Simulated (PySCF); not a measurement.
The vertical singlet excitations below were computed for one of the candidates. Theory: PySCF 2.14.0, density-fitted response routines, TDDFT CAM-B3LYP/def2-SVPD, vertical, gas phase, core orbitals frozen in the response. Geometries: GFN2-xTB, one conformer each.

```
state  E (eV)  λ (nm)       f
   S1    5.49   225.7  0.0010
   S2    5.92   209.3   0.273
   S3    6.03   205.5  0.0054
   S4    6.47   191.6   0.017
   S5    6.95   178.3  0.0099
   S6    7.17   172.9   0.016
   S7    7.27   170.4   0.013
   S8    7.54   164.4   0.012
```

Triplets computed (Tamm–Dancoff): 3.96, 5.13, 5.91 eV.

Question: Which candidate is it? All have the formula C3H6S.
A. `CC(C)=S`
B. `C1CSC1`
C. `C=CSC`

Answer: C. Its S1, at 5.49 eV, is the highest among the candidates; the nearest of the others has S1 at 4.54 eV. S1 is HOMO→LUMO (78%). Löwdin shares by element: HOMO sulfur 50%, carbon 43%; LUMO sulfur 43%, hydrogen 16% or more, carbon 15% or more (atoms not listed hold the other 26%). At the same level the other candidates give, for their lowest levels:
- `CC(C)=S`: 2.58 eV (f 0.000); 5.83 eV (f 0.282); 5.96 eV (f 0.069); 6.49 eV (f 0.000); 6.62 eV (f 0.013); T1 2.12 eV; HOMO -7.65, LUMO -0.82 eV
- `C1CSC1`: 4.54 eV (f 0.000); 5.91 eV (f 0.031); 6.14 eV (f 0.002); 6.61 eV (f 0.043); 7.05 eV (f 0.041); T1 4.08 eV; HOMO -7.62, LUMO 0.87 eV

Conformer computed: `[CH2:1]=[CH:2][S:3][CH3:4]`: C1–C2–S3–C4 -1°.

Run times: 3 timed runs behind this (TDDFT CAM-B3LYP/def2-SVPD; inputs of 10 atoms) took 9.6 to 14 s of wall time each, on one thread (processor not recorded).
